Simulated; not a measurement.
Input file:

```yaml
crystal:
  periodic: [false, false, false]
  atoms:
    - {symbol: As, position_ang: [0.000000, -0.040516, -0.012621]}
    - {symbol: H, position_ang: [0.000000, 1.032183, -1.103520]}
    - {symbol: H, position_ang: [0.000000, 1.979445, 2.041624]}
basis:
  gaussian: {orbitals: cc-pVDZ}
total_charge: 1
magnetization: {spin_polarized: true, initial_magnetization: 0}
hamiltonian: {xc: hf}
output: {orbitals: {seedname: orbitals}}
```

```sh
$ dft run in.yaml --threads 1 --pin off --events-out ev --progress --plain --max-ram 2393MiB
```

The program prints:

```
417 factors; integrals over basis functions are off by at most 1.0e-3 eV
mean field evaluation 1: about -60812.1894 eV, gradient 5.6e0 eV
mean field evaluation 2: about -60812.1906 eV, gradient 5.6e0 eV
mean field evaluation 4: about -60812.6532 eV, gradient 7.0e-1 eV
mean field evaluation 8: about -60812.6614 eV, gradient 3.3e-4 eV
mean field evaluation 16: about -60814.6669 eV, gradient 2.1e-1 eV
mean field evaluation 32: about -60814.6651 eV, gradient 5.3e-1 eV
mean field evaluation 64: about -60814.6699 eV, gradient 2.3e-2 eV
mean field evaluation 96: about -60814.6390 eV, gradient 7.4e-1 eV
mean field evaluation 128: about -60814.6692 eV, gradient 3.2e-3 eV
mean field evaluation 160: about -60810.2206 eV, gradient 9.4e0 eV
mean field evaluation 192: about -60814.6652 eV, gradient 2.8e-1 eV
mean field evaluation 224: about -60814.6693 eV, gradient 5.5e-3 eV
mean field evaluation 256: about -60812.6614 eV, gradient 1.6e-5 eV
mean field -60814.66991090 eV, -2234.8978975618 hartree, gradient 2.4e-6 eV, S^2 1.028189; 6 other end points of the search recorded, 0 dependent functions left out
reference -60814.66991090 eV, -2234.8978975618 hartree; 17, 17 occupied and 20, 20 virtual orbitals, 417 factors
Total energy: -60814.66991090 eV, -2234.8978975618 hartree
```

Ran on 1 thread of Arm Neoverse V1, shared host: 3 s wall, 0.09 GiB peak host memory.
